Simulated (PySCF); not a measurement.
Order these species by their calculated properties.

All species are isolated and taken at one optimised geometry, non-relativistic unless stated. Electronic properties by PySCF.

The conformers computed, where there is a choice (atom-mapped SMILES and torsion angles):
- `[CH2:1]=[CH:2][O:3][CH:4]=[C:5]([F:6])[F:7]`: C1–C2–O3–C4 -10°, C2–O3–C4–C5 131°
- `[CH2:1]=[CH:2]/[CH:3]=[CH:4]\[O:5][CH:6]([F:7])[F:8]`: C1–C2–C3–C4 179°, C3–C4–O5–C6 165°, C4–O5–C6–F7 166°
- `[CH2:1]=[C:2]=[CH:3][CH2:4][O:5][CH:6]([F:7])[F:8]`: C2–C3–C4–O5 -124°, C3–C4–O5–C6 70°, C4–O5–C6–F7 70°
- `[CH3:1][O:2][C:3]1=[C:4]([F:5])[C@@H:6]1[F:7]`: C1–O2–C3–C4 179°
- `[F:1][CH:2]([F:3])/[CH:4]=[CH:5]/[C@@H:6]1[CH2:7][O:8]1`: F1–C2–C4–C5 5°, C4–C5–C6–C7 69°
- `[CH2:1]=[C:2]1[CH2:3][C@@H:4]1[O:5][CH:6]([F:7])[F:8]`: C3–C4–O5–C6 -149°, C4–O5–C6–F7 78°
- `[CH3:1][CH2:2][C@@H:3]([F:4])[C:5]([NH2:6])=[O:7]`: C1–C2–C3–F4 61°, C2–C3–C5–N6 -122°, H–N6–C5–C3 -1°, H–N6–C5–C3 180°
- `[CH3:1][CH2:2][CH2:3][CH:4]([CH3:5])[CH3:6]`: C1–C2–C3–C4 -176°, C2–C3–C4–C5 174°
- `[CH3:1][O:2][c:3]1[cH:4][cH:5][c:6]([O:7][CH3:8])[cH:9][cH:10]1`: C1–O2–C3–C4 180°, C5–C6–O7–C8 0°
- `[F:1][CH:2]([F:3])/[CH:4]=[CH:5]\[C@@H:6]1[CH2:7][O:8]1`: F1–C2–C4–C5 157°, C4–C5–C6–C7 61°

The conformers of `O=C[C@@H]1CN[SiH2]C1` aren't listed.

(1) Rank by HOMO–LUMO gap, highest first (wB97X-D/def2-SVPD at PBE0-D3(BJ)/def2-SVP geometries).
A. `C=C/C=C\OC(F)F`
B. `FC(F)O[C@H]1CC1=C`
C. `CC[C@@H](F)C(N)=O`
D. `C1[C@@H](/C=C/C(F)F)O1`
E. `C=COC=C(F)F`
F. `COC1=C(F)[C@@H]1F`
G. `C=C=CCOC(F)F`

(2) By how much do the two ends of that ranking differ?

(3) Rank by lowest singlet excitation, lowest first (TDDFT wB97X-D/def2-SVPD at PBE0-D3(BJ)/def2-SVP geometries).
A. `C=C=CCOC(F)F`
B. `COC1=C(F)[C@@H]1F`
C. `CC[C@@H](F)C(N)=O`
D. `C(F)(O/C=C\C=C)F`

(4) Give the two extremes of that set as wavelengths.

(5) Rank by static isotropic polarisability, lowest first (wB97X-D/def2-SVPD at PBE0-D3(BJ)/def2-SVP geometries).
A. `C=C/C=C\OC(F)F`
B. `C=C=CCOC(F)F`
C. `FC(F)/C=C/[C@@H]1CO1`
D. `COC1=C(F)[C@@H]1F`

(6) Rank by vertical ionisation energy, lowest first (ΔSCF PBE0/def2-SVPD at PBE0-D3(BJ)/def2-SVP geometries).
A. `c1cc(OC)ccc1OC`
B. `CCCC(C)C`
C. `F[PH](F)(F)F`
D. `C1N[SiH2]C[C@@H]1C=O`

(7) By how much do the two ends of that ranking differ?

(8) Rank by dipole moment, lowest first (wB97X-D/def2-SVPD at PBE0-D3(BJ)/def2-SVP geometries).
A. `CC[C@@H](F)C(N)=O`
B. `FC(F)/C=C\[C@@H]1CO1`
C. `C=C=CCOC(F)F`
D. `COC1=C(F)[C@@H]1F`
E. `FC(/C=C/[C@H]1OC1)F`
F. `C=COC=C(F)F`

(9) Rank by electronic spatial extent ⟨r²⟩ about the centre of nuclear charge, lowest first (wB97X-D/def2-SVPD at PBE0-D3(BJ)/def2-SVP geometries).
A. `FC(F)/C=C\[C@@H]1CO1`
B. `FC(F)/C=C/[C@@H]1CO1`
C. `C=C/C=C\OC(F)F`
D. `C=C1C[C@@H]1OC(F)F`
E. `O(C)C1[C@@H](F)C=1F`
F. `CC[C@@H](F)C(N)=O`
G. `C=C=CCOC(F)F`

(10) By how much do the two ends of that ranking differ?

Results:

(1) C (11.68 eV), G (11.43 eV), F (11.13 eV), B (11.02 eV), D (10.84 eV), E (10.68 eV), A (9.15 eV).

(2) By 2.53 eV, between `CC[C@@H](F)C(N)=O` and `C=C/C=C\OC(F)F`.

(3) D (5.60 eV), C (5.81 eV), A (5.97 eV), B (6.62 eV).

(4) `C=C/C=C\OC(F)F`: 222 nm; `COC1=C(F)[C@@H]1F`: 187 nm.

(5) D (51.9 au), C (64.6 au), B (70.2 au), A (75.9 au).

(6) A (7.56 eV), D (8.66 eV), B (10.57 eV), C (13.67 eV).

(7) By 6.11 eV, between `F[PH](F)(F)F` and `COc1ccc(OC)cc1`.

(8) F (1.61 D), E (1.96 D), A (2.20 D), D (2.97 D), C (3.29 D), B (3.51 D).

(9) E (798 bohr²), F (854 bohr²), A (982 bohr²), D (1011 bohr²), G (1205 bohr²), B (1227 bohr²), C (1347 bohr²).

(10) By 549 bohr², between `C=C/C=C\OC(F)F` and `COC1=C(F)[C@@H]1F`.

Wall times: TDDFT wB97X-D/def2-SVPD (8 runs, 11 to 15 atoms), 42 s to 3.1 min each; TDDFT PBE0/def2-SVPD (4 runs, 6 to 20 atoms), 16 s to 6.6 min each. They ran on one thread of various AMD EPYC, Arm Neoverse and Intel Xeon processors (where recorded). This isn't a like-for-like benchmark. Some hosts were shared, so the times are rough.
